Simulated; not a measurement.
The input, for the program:

```yaml
crystal:
  periodic: [false, false, false]
  atoms:
    - {symbol: Si, position_ang: [0.000000, 0.000000, 0.000000]}
    - {symbol: O, position_ang: [0.000000, 0.000000, 1.723500]}
basis:
  gaussian: {orbitals: aug-cc-pVDZ}
total_charge: 1
magnetization: {spin_polarized: false, initial_magnetization: 3}
correlation: {method: ccsdtqp, electrons: outside_noble_gas}
accuracy: high
output: {forces: true}
```

```sh
$ dft run in.yaml --threads 1 --pin off --events-out ev --progress --plain --max-ram 2393MiB
```

Question: What does the program do with this input?

Answer: Refused. The input was made wrong on purpose (a method name that the input doesn't accept), so the run isn't a sound calculation of what was asked.
```
Error: YAML parse error: error: line 10 column 23: unknown variant `ccsdtqp`, expected one of mp2, rpa, ccsd, ccsd_t, bccd, bccd_t, ccsdt, ccsdt_q, ccsdt_q_b, ccsdtq, fci, sc_nevpt2, fic_nevpt4_sd, fic_mrcisd_q, fic_mrcisd_q_relaxed
  --> <input>:10:23
   |
 8 | total_charge: 1
 9 | magnetization: {spin_polarized: false, initial_magnetization: 3}
10 | correlation: {method: ccsdtqp, electrons: outside_noble_gas}
   |                       ^ unknown variant `ccsdtqp`, expected one of mp2, rpa, ccsd, ccsd_t, bccd, bccd_t, ccsdt, ccsdt_q, ccsdt_q_b, ccsdtq, fci, sc_nevpt2, fic_nevpt4_sd, fic_mrcisd_q, fic_mrcisd_q_relaxed
11 | accuracy: high
12 | output: {forces: true}
   |
```

The CCSD(T)/aug-cc-pVDZ run behind this (2 atoms in its input) lasted 0.03 s of wall time on one thread of AMD EPYC 9R45. The host was shared, so the time is rough. The program was a development build.
